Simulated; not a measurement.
Isomers of C$_{3}$H$_{6}$S, relaxed with PBE0-D4/def2-TZVP; electronic energies, one conformer each and not always the lowest. Functionals use def2-TZVPP; CBS adds triple-zeta CCSD(T) − MP2 to the MP2 limit of def2-TZVPP and def2-QZVPP.

Problem. Order them by energy at frozen-core CCSD(T)/CBS, lowest first. (An estimate is asked.)
A. `C1CSC1`
B. `CCC=S`
C. `C=CSC`

Solution. B (0.0 kcal/mol), A (1.3 kcal/mol), C (3.6 kcal/mol).

Problem. How do B2PLYP, B3LYP, r2SCAN-D4, B3LYP-D4 place them (kcal/mol, against `CCC=S`)? (Estimate.)

Solution. The calculation gave: 
```
  isomer  B2PLYP  B3LYP  r2SCAN-D4  B3LYP-D4
 `C=CSC`     3.4    2.4        1.9       2.2
`C1CSC1`     3.3    4.2        1.4       3.4
```

B3LYP here is the variant with VWN-RPA as its local correlation; programs differ in this.

Wall times of runs on species here: PBE0-D4/def2-TZVP vibrational analysis (3 runs), 51 s to 3 min each. They ran on 2 to 4 threads of AMD EPYC 7B13 or Arm Neoverse V1 (where recorded). Some shared hosts; development build.
